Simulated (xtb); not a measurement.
**C2H5S2 (SMILES [CH2]SSC): GFN-FF**

What is the energy change on altering one bond length of C2H5S2 at GFN-FF? 

The calculation is run with xtb 6.7.1.

7 further runs of the same task are left out: 7 set aside as unsound or not needed.

## Step 1: The structure to begin with

The species is C2H5S2 (9 atoms), meant as a doublet with charge 0. SMILES: `[CH2]SSC`. The shape is that of a PBE0-D4/def2-TZVP optimisation. This is one conformer, not always the lowest.

Bond lengths: C1–S2 1.701 Å, S2–S3 2.040 Å, S3–C4 1.805 Å, C1–H5 1.082 Å, C1–H6 1.081 Å, C4–H7 1.089 Å, C4–H8 1.089 Å, C4–H9 1.092 Å. Some angles: C1–S2–S3 104.2°, S2–S3–C4 102.3°, S2–C1–H5 116.9°, S2–C1–H6 120.8°, S3–C4–H7 110.6°, S3–C4–H8 110.8°, S3–C4–H9 106.0°, H5–C1–H6 121.5°, H7–C4–H8 110.6°, H7–C4–H9 109.3°.

## Step 2: Energy and forces at GFN-FF

Contents of mol.xyz:

```xyz
9

C     -0.26610     1.44430    -1.32450
S      1.22330     0.81150    -0.79910
S      0.89240     0.30590     1.14950
C      0.03180    -1.27280     0.99650
H     -0.40930     1.53740    -2.39300
H     -0.95840     1.88590    -0.62130
H     -0.90200    -1.14840     0.44950
H      0.66480    -2.01330     0.50910
H     -0.18800    -1.59690     2.01620
```

The run is started by

```console
$ xtb --chrg 0 --uhf 1 --gfnff --grad --parallel 1 -- mol.xyz > xtb.out
```

Output:

```text
* xtb version 6.7.1
[...]
         ::                     SUMMARY                     ::
         :::::::::::::::::::::::::::::::::::::::::::::::::::::
         :: total energy              -1.157735658434 Eh    ::
         :: gradient norm              0.043807321840 Eh/a0 ::
         ::.................................................::
         :: bond energy               -1.204331195279 Eh    ::
         :: angle energy               0.005527234824 Eh    ::
         :: torsion energy             0.002455512274 Eh    ::
         :: repulsion energy           0.049233773575 Eh    ::
         :: electrostat energy        -0.005797216858 Eh    ::
         :: dispersion energy         -0.004476592479 Eh    ::
         :: HB energy                 -0.000000005033 Eh    ::
         :: XB energy                  0.000000000000 Eh    ::
         :: bonded atm energy         -0.000347169457 Eh    ::
         :: external energy            0.000000000000 Eh    ::
         :: add. restraining           0.000000000000 Eh    ::
         :: total charge              -0.000000000000 e     ::
[...]
molecular dipole:
                 x           y           z       tot (Debye)
 q only:       -0.417      -0.223      -0.079       1.219
           -------------------------------------------------
          | TOTAL ENERGY               -1.157735658434 Eh   |
          | GRADIENT NORM               0.043807321840 Eh/α |
           -------------------------------------------------
########################################################################
[WARNING] Runtime exception occurred
-1- gfnff_setup: Could not read topology file.
########################################################################
[...]
```

Standard error:

```text
normal termination of xtb
```

Run time: 0.013 s. Hardware: 1 thread of Arm Neoverse V2, shared host.

## Step 3: The distorted shape at the same level

Contents of xtb.inp:

```
$chrg 0
$spin 1
$end
```

Contents of coord:

```
$coord
     -0.238232103353      2.694078600942     -2.347931797516  c
      2.576325986664      1.498259909279     -1.355069691638  s
      1.951015612026      0.542814380668      2.327250634808  s
      0.324717309173     -2.440496252279      2.038122537740  c
     -0.508840884400      2.870012103145     -4.367104161679  h
     -1.546489499432      3.528581657577     -1.019076386679  h
     -1.704532964412     -2.170161481520      0.849431893019  h
      1.520913946061     -3.839838447564      1.117070024598  h
     -0.090644493020     -3.052956489270      3.965076267021  h
$end
```

The run is started by

```console
$ xtb coord --grad --gfnff --input xtb.inp > coord.out
```

Output:

```text
* xtb version 6.7.1
[...]
         ::                     SUMMARY                     ::
         :::::::::::::::::::::::::::::::::::::::::::::::::::::
         :: total energy              -1.144042455383 Eh    ::
         :: gradient norm              0.119731967163 Eh/a0 ::
         ::.................................................::
         :: bond energy               -1.185332853785 Eh    ::
         :: angle energy               0.005506037519 Eh    ::
         :: torsion energy             0.002455459473 Eh    ::
         :: repulsion energy           0.043848008634 Eh    ::
         :: electrostat energy        -0.005688927100 Eh    ::
         :: dispersion energy         -0.004496919511 Eh    ::
         :: HB energy                 -0.000000005033 Eh    ::
         :: XB energy                  0.000000000000 Eh    ::
         :: bonded atm energy         -0.000333255580 Eh    ::
         :: external energy            0.000000000000 Eh    ::
         :: add. restraining           0.000000000000 Eh    ::
         :: total charge              -0.000000000000 e     ::
[...]
molecular dipole:
                 x           y           z       tot (Debye)
 q only:       -0.416      -0.220      -0.080       1.214
           -------------------------------------------------
          | TOTAL ENERGY               -1.144042455383 Eh   |
          | GRADIENT NORM               0.119731967163 Eh/α |
           -------------------------------------------------
########################################################################
[WARNING] Runtime exception occurred
-1- gfnff_setup: Could not read topology file.
########################################################################
[...]
```

Standard error:

```text
normal termination of xtb
```

Run time: 0.013 s. Hardware: 1 thread of Arm Neoverse V2, shared host.

## Step 4: Outcome

At GFN-FF:

| quantity | value |
| --- | --- |
| first shape: steric energy (arbitrary zero) | -1.15774 Eh |
| first shape: dipole moment (from atomic charges) | 1.22 D |
| first shape: dispersion energy | -11.75 kJ/mol |
| first shape: largest force on an atom | 1.402 eV/Å |
| distorted shape: steric energy (arbitrary zero) | -1.14404 Eh |
| distorted shape: dipole moment (from atomic charges) | 1.21 D |
| distorted shape: dispersion energy | -11.81 kJ/mol |
| distorted shape: largest force on an atom | 4.337 eV/Å |
| energy change with the C4–H7 bond stretched from 1.089 to 1.253 Å | 0.373 eV |

What this shows: With the C4–H7 bond stretched from 1.089 to 1.253 Å the energy rises by 0.37 eV (36.0 kJ/mol). The first shape isn't relaxed at this level, so the change isn't measured from a minimum. The largest force (first shape) is 1.40 eV/Å: the shape isn't a stationary point for this species at this level.
